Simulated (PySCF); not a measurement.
Screening by computed properties: pick the candidate that meets the target.

Each SMILES stands for a single optimised conformer of the isolated species, non-relativistic unless stated. Electronic properties by PySCF.

The conformers computed, where there is a choice (atom-mapped SMILES and torsion angles):
- `[Cl:1]/[CH:2]=[CH:3]/[c:4]1[cH:5][cH:6][cH:7][cH:8][n:9]1`: C2–C3–C4–C5 180°
- `[CH:1]#[C:2][C:3]1([c:4]2[cH:5][cH+:6]2)[CH2:7][CH2:8]1`: C2–C3–C4–C5 -1°
- `[NH2:1][CH2:2][SiH2:3][NH:4][SiH3:5]`: N1–C2–Si3–N4 -41°, C2–Si3–N4–Si5 -169°, H–N1–C2–Si3 -62°, H–N1–C2–Si3 180°
- `[F:1][CH:2]([F:3])[C:4]([F:5])([F:6])[O:7][C@H:8]1[CH2:9][S:10]1`: F1–C2–C4–F5 -175°, C2–C4–O7–C8 180°, C4–O7–C8–C9 -171°

Question: Wanted: HOMO energy between -7.1 eV and -6.9 eV (PBE0/def2-SVPD) and smallest rotational constant below 1.25 GHz (GFN2-xTB), at GFN2-xTB geometries. Which candidate meets both?
A. `NC[SiH2]N[SiH3]`
B. `C#CC1(C2=C[CH+]2)CC1`
C. `C(=C\c1ccccn1)/Cl`
D. `FC(F)C(F)(F)O[C@H]1CS1`
E. `FC1(F)C[C@H]1Cl`
F. `c1ccnnc1`

Answer: A. Computed values:
```
               species  HOMO energy  smallest rotational constant
  C#CC1(C2=C[CH+]2)CC1    -11.68 eV                     1.300 GHz
       FC1(F)C[C@H]1Cl     -8.36 eV                     1.741 GHz
FC(F)C(F)(F)O[C@H]1CS1     -7.19 eV                     0.664 GHz
       NC[SiH2]N[SiH3]     -7.00 eV                     1.203 GHz
     C(=C\c1ccccn1)/Cl     -6.80 eV                     0.545 GHz
              c1ccnnc1     -6.64 eV                     3.111 GHz
```

Question: Wanted: dipole moment below 1.7 D (PBE0/def2-SVPD) and lowest singlet excitation above 4.7 eV (TDDFT PBE0/def2-SVPD), at GFN2-xTB geometries. Which candidate meets both?
A. `FC1(F)C[C@H]1Cl`
B. `FC(F)C(F)(F)O[C@H]1CS1`
C. `c1cnccn1`
D. `c1cccnn1`
E. `Cl/C=C/c1ccccn1`
F. `NC[SiH2]N[SiH3]`

Answer: B. Computed values:
| species | dipole moment | lowest singlet excitation |
| --- | --- | --- |
| c1cnccn1 | 0.00 D | 3.99 eV |
| FC(F)C(F)(F)O[C@H]1CS1 | 1.49 D | 5.02 eV |
| NC[SiH2]N[SiH3] | 1.92 D | 5.92 eV |
| FC1(F)C[C@H]1Cl | 2.32 D | 6.67 eV |
| Cl/C=C/c1ccccn1 | 3.00 D | 4.42 eV |
| c1cccnn1 | 4.17 D | 3.42 eV |

Question: Wanted: HOMO–LUMO gap between 6 eV and 7 eV (PBE0/def2-SVPD) and static isotropic polarisability above 53 au (PBE0/def2-SVPD), at GFN2-xTB geometries. Which candidate meets both?
A. `c1ccnnc1`
B. `FC1(F)C[C@H]1Cl`
C. `NC[SiH2]N[SiH3]`
D. `FC(F)C(F)(F)O[C@H]1CS1`

Answer: D. Computed values:
| species | HOMO–LUMO gap | static isotropic polarisability |
| --- | --- | --- |
| c1ccnnc1 | 5.14 eV | 55.7 au |
| FC(F)C(F)(F)O[C@H]1CS1 | 6.83 eV | 74.1 au |
| NC[SiH2]N[SiH3] | 7.19 eV | 82.8 au |
| FC1(F)C[C@H]1Cl | 8.32 eV | 49.7 au |

Question: Wanted: lowest triplet excitation (Tamm–Dancoff) above 5 eV (TDA PBE0/def2-SVPD) and electronic spatial extent ⟨r²⟩ about the centre of nuclear charge below 960 bohr² (PBE0/def2-SVPD), at GFN2-xTB geometries. Which candidate meets both?
A. `FC1(F)C[C@H]1Cl`
B. `C(=C\c1ccccn1)/Cl`
C. `NC[SiH2]N[SiH3]`
D. `C#CC1(C2=C[CH+]2)CC1`
E. `FC(F)C(F)(F)O[C@H]1CS1`
F. `c1ccnnc1`

Answer: A. Computed values:
```csv
species,lowest triplet excitation (Tamm–Dancoff),electronic spatial extent ⟨r²⟩ about the centre of nuclear charge
c1ccnnc1,2.63 eV,409 bohr²
C(=C\c1ccccn1)/Cl,3.02 eV,1871 bohr²
C#CC1(C2=C[CH+]2)CC1,3.72 eV,903 bohr²
FC(F)C(F)(F)O[C@H]1CS1,4.53 eV,1733 bohr²
NC[SiH2]N[SiH3],5.63 eV,1017 bohr²
FC1(F)C[C@H]1Cl,6.02 eV,671 bohr²
```

Run times: 7 timed runs behind this (TDDFT PBE0/def2-SVPD; inputs of 9 to 15 atoms) took 9.3 to 61 s of wall time each (median 34 s), on one thread of various Arm Neoverse and Intel Xeon processors (where recorded). Some hosts were shared with other jobs.
